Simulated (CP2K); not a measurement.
# C4H10S (1-butanethiol) at DFTB2

What is the vertical ionisation energy of C4H10S (1-butanethiol) at DFTB2? 

Program for the calculation: CP2K 2026.2.

3 further runs of the same task are left out: 1 that didn't finish, 2 set aside as unsound or not needed.

## 1. The molecule

The species is C4H10S (15 atoms), meant as a singlet with charge 0. SMILES: `CCCCS`. Geometry: relaxed at PBE0-D4/def2-TZVP. This is one conformer, not always the lowest.

Bond lengths: C1–C2 1.519 Å, C2–C3 1.521 Å, C3–C4 1.516 Å, C4–S5 1.811 Å, C1–H6 1.093 Å, C1–H7 1.092 Å, C1–H8 1.093 Å, C2–H9 1.096 Å, C2–H10 1.096 Å, C3–H11 1.096 Å, C3–H12 1.095 Å, C4–H13 1.094 Å, C4–H14 1.093 Å, S5–H15 1.343 Å. Some angles: C1–C2–C3 112.7°, C2–C3–C4 112.6°, C3–C4–S5 114.4°, C1–C2–H9 109.7°, C1–C2–H10 109.7°, C3–C2–H9 109.4°, C3–C2–H10 109.2°, C2–C1–H6 111.1°, C2–C1–H7 111.5°, C2–C1–H8 111.1°.

## 2. The energy at DFTB2

Input file molecule.xyz:

```xyz
15

C     -2.177500     0.034500     0.146000
C     -0.850100     0.015500    -0.592000
C      0.344200     0.092700     0.347100
C      1.667600     0.064700    -0.391700
S      3.123200     0.226900     0.673800
H     -2.257200    -0.810900     0.834800
H     -3.021300    -0.019300    -0.545300
H     -2.287200     0.949500     0.734500
H     -0.777800    -0.895400    -1.197500
H     -0.808900     0.852900    -1.298100
H      0.307500    -0.744500     1.054000
H      0.289500     1.004100     0.951200
H      1.740500     0.912500    -1.078900
H      1.763200    -0.840700    -0.995600
H      2.922200    -0.893000     1.387000
```

Input file calc.inp:

```
&GLOBAL
    PROJECT calc
    RUN_TYPE ENERGY
    PRINT_LEVEL MEDIUM
&END GLOBAL

&FORCE_EVAL
    METHOD QS
    &DFT
        CHARGE 0
        MULTIPLICITY 1
        &QS
            METHOD DFTB
            EPS_DEFAULT 1.0E-10
            &DFTB
                SELF_CONSISTENT T
                &PARAMETER
                    PARAM_FILE_PATH DFTB/scc
                    PARAM_FILE_NAME scc_parameter
                    UFF_FORCE_FIELD uff_table
                &END PARAMETER
            &END DFTB
        &END QS
        &POISSON
            PERIODIC NONE
            POISSON_SOLVER ANALYTIC
        &END POISSON
        &SCF
            SCF_GUESS ATOMIC
            EPS_SCF 1.0E-07
            MAX_SCF 40
            &OT ON
                MINIMIZER DIIS
                PRECONDITIONER FULL_SINGLE_INVERSE
            &END OT
            &OUTER_SCF
                EPS_SCF 1.0E-07
                MAX_SCF 10
            &END OUTER_SCF
        &END SCF
        &PRINT
            &MOMENTS
                PERIODIC F
                REFERENCE COM
                MAX_MOMENT 1
            &END MOMENTS
            &MO_CUBES
                NLUMO 1
                NHOMO -1
                WRITE_CUBE F
            &END MO_CUBES
            &HIRSHFELD OFF
            &END HIRSHFELD
        &END PRINT
    &END DFT
    &SUBSYS
        &CELL
            ABC [angstrom] 18.1 13.9 14.7
            PERIODIC NONE
        &END CELL
        &TOPOLOGY
            COORD_FILE_NAME molecule.xyz
            COORD_FILE_FORMAT XYZ
            &CENTER_COORDINATES
            &END CENTER_COORDINATES
        &END TOPOLOGY
    &END SUBSYS
&END FORCE_EVAL
```

Command:

```sh
OMP_NUM_THREADS=1 cp2k.psmp calc.inp > calc.out
```

Standard output, cut to the lines that bear on the results:

```text
CP2K| version string:                                       CP2K version 2026.2
[...]
 GLOBAL| Method name                                                        CP2K
[...]
 GLOBAL| Run type                                                         ENERGY
[...]
                             - Atoms:                                         15
[...]
                             - Spherical basis functions:                     35
[...]
 Number of electrons:                                                         32
[...]
     1 OT DIIS     0.80E-01    0.0     0.19605374        -9.6143072692 -9.61E+00
[...]
    38 OT DIIS     0.80E-01    0.0     0.00000008       -13.0653106743 -9.24E-13
  *** SCF run converged in    38 steps ***
[...]
 TB_DIPOLE| Moment [Debye]         -1.19281045      -0.66209211      -0.20651666
 TB_DIPOLE| Derivative [a.u.]       0.00000000       0.00000000       0.00000000
 *** WARNING in qs_scf_post_tb.F:608 :: Printing of MO cube files not ***
 *** implemented for TB methods.                                      ***
 ENERGY| Total FORCE_EVAL ( QS ) energy [hartree]            -13.065310674324788
[...]
```

Wall time 1.1 s (1 thread of Intel Xeon 6975P-C (Granite Rapids), shared host); peak memory 0.18 GiB.

## 3. The doublet cation, same level

molecule.xyz is that of step 2.

Input file qs.inp:

```
&GLOBAL
    PROJECT_NAME qs
    RUN_TYPE ENERGY
    PRINT_LEVEL MEDIUM
&END GLOBAL

&FORCE_EVAL
    METHOD QS
    &DFT
        CHARGE 1
        MULTIPLICITY 2
        UKS T
        &QS
            METHOD DFTB
            EPS_DEFAULT 1.0E-10
            &DFTB
                SELF_CONSISTENT T
                &PARAMETER
                    PARAM_FILE_PATH DFTB/scc
                    PARAM_FILE_NAME scc_parameter
                    UFF_FORCE_FIELD uff_table
                &END PARAMETER
            &END DFTB
        &END QS
        &POISSON
            PERIODIC NONE
            POISSON_SOLVER ANALYTIC
        &END POISSON
        &SCF
            SCF_GUESS ATOMIC
            EPS_SCF 1.0E-07
            MAX_SCF 40
            &OT
                MINIMIZER DIIS
                PRECONDITIONER FULL_SINGLE_INVERSE
            &END OT
            &OUTER_SCF
                EPS_SCF 1.0E-07
                MAX_SCF 10
            &END OUTER_SCF
        &END SCF
        &PRINT
            &MOMENTS
                PERIODIC F
                REFERENCE COM
                MAX_MOMENT 1
            &END MOMENTS
            &MO_CUBES
                NLUMO 1
                NHOMO -1
                WRITE_CUBE F
            &END MO_CUBES
            &HIRSHFELD OFF
            &END HIRSHFELD
        &END PRINT
    &END DFT
    &SUBSYS
        &CELL
            ABC 18.1 13.9 14.7
            PERIODIC NONE
        &END CELL
        &TOPOLOGY
            COORD_FILE_NAME molecule.xyz
            COORD_FILE_FORMAT XYZ
            &CENTER_COORDINATES
            &END CENTER_COORDINATES
        &END TOPOLOGY
    &END SUBSYS
&END FORCE_EVAL
```

Command:

```sh
OMP_NUM_THREADS=1 cp2k.psmp -i qs.inp > qs.out 2>&1
```

Standard output, cut to the lines that bear on the results:

```text
CP2K| version string:                                       CP2K version 2026.2
[...]
 GLOBAL| Method name                                                        CP2K
[...]
 GLOBAL| Run type                                                         ENERGY
[...]
                             - Atoms:                                         15
[...]
                             - Spherical basis functions:                     35
[...]
 Number of electrons:                                                         16
[...]
     1 OT DIIS     0.80E-01    0.0     0.10036093        -9.4802274331 -9.48E+00
[...]
    29 OT DIIS     0.80E-01    0.0     0.00000009       -12.7124144741 -6.56E-12
  *** SCF run converged in    29 steps ***
[...]
 TB_DIPOLE| Moment [Debye]          0.11361583      -0.88289559       0.09362650
 TB_DIPOLE| Derivative [a.u.]       0.00000000       0.00000000       0.00000000
 *** WARNING in qs_scf_post_tb.F:608 :: Printing of MO cube files not ***
 *** implemented for TB methods.                                      ***
 ENERGY| Total FORCE_EVAL ( QS ) energy [hartree]            -12.712414474099075
[...]
```

Wall time 1.7 s (1 thread of Intel Xeon 6975P-C (Granite Rapids), shared host); peak memory 0.19 GiB.

## 4. Outcome

Level: DFTB2.

| quantity | value |
| --- | --- |
| singlet C4H10S: total energy | -13.06531 Eh |
| singlet C4H10S: dipole moment (from atomic charges alone) | 1.38 D |
| doublet cation: total energy | -12.71241 Eh |
| vertical ionisation energy (to the doublet cation) | 9.603 eV |

Removing an electron at fixed nuclei costs 9.60 eV (221 kcal/mol). The dipole (singlet C4H10S) comes from point charges on the atoms alone, without atomic dipoles, so it is partial.
